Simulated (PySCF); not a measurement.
A simulated first-order isotropic EPR spectrum at 33.885 GHz has these lines.

Lines, field (mT) (relative intensity): 1203.65 (1), 1203.97 (1), 1204.29 (1), 1205.74 (1), 1206.06 (1), 1206.09 (3), 1206.39 (1), 1206.42 (3), 1206.74 (3), 1208.19 (3), 1208.51 (3), 1208.54 (3), 1208.83 (3), 1208.86 (3), 1209.19 (3), 1210.63 (3), 1210.96 (3), 1210.99 (1), 1211.28 (3), 1211.31 (1), 1211.63 (1), 1213.08 (1), 1213.40 (1), 1213.73 (1)

(1) Find the g value from the centre of the pattern.

(2) Which couplings and how many nuclei make this pattern?

(3) The radical has the formula C3H4N. Propose a structure, and say which nuclei carry the couplings.

Answers

(1) The pattern is symmetric about 1208.69 mT, so g = hν/(μB·B0) = 33885/(13.99624 × 1208.69) = 2.0030, a shift of +0.7 × 10⁻³ from the free-electron value.

(2) The first two lines at either end are about 0.32 mT apart, which is the smallest coupling, and their intensity ratio 1:1 counts the nuclei that share it. In full: a 1:3:3:1 quartet of 2.45 mT (69 MHz), from 3 nuclei of spin 1/2; a 1:1 doublet of 2.10 mT (59 MHz), from 1 nucleus of spin 1/2; a 1:1:1 triplet of 0.32 mT (9 MHz), from 1 nucleus of spin 1. Check: Σ 2nI·a is the distance from the first to the last line, 10.08 mT.

(3) The pattern alone needn't single out one isomer; the structure behind this simulation is `N#C[CH]C` [radical], numbered [CH3:1][CH:2][C:3]#[N:4] (hydrogens: H5, H6, H7 on C1; H8 on C2). 2.45 mT: 1H at H5/H6/H7 (β, 2 bonds from C2; computed sign +); 2.10 mT: 1H at H8 (α, 1 bond from C2; computed sign −); 0.32 mT: 14N at N4 (2 bonds from C2; computed sign +). The Mulliken spin populations are largest on C2 (+0.86), N4 (+0.39), C3 (-0.22) and C1 (-0.07). The angles at C2 add up to 359.9°, so it is planar; its axial dipolar tensor and the negative coupling of its proton fit spin in a p orbital normal to that plane.

Theory: PySCF 2.14.0, UKS B3LYP, IGLO-III on C N, pcH-1 on H, non-relativistic, mean-field spin-orbit, GIAO. Isolated species at its PBE0-D3(BJ)/def2-SVP geometry, gas phase. No stability test was run, so a lower SCF solution isn't excluded.

Nuclei that the bonding pattern makes equivalent are averaged, as if the motion that swaps them (rotation, inversion, ring flip) were fast. The three 1H nuclei of mean +68.6 MHz run from 14.0 to 131.0 MHz in the frozen geometry.

Rare isotopes and splittings under 0.04 mT were left out of the simulation.

Time: 25 s of wall time. Hardware: an x86-64 server with one thread (shared host).
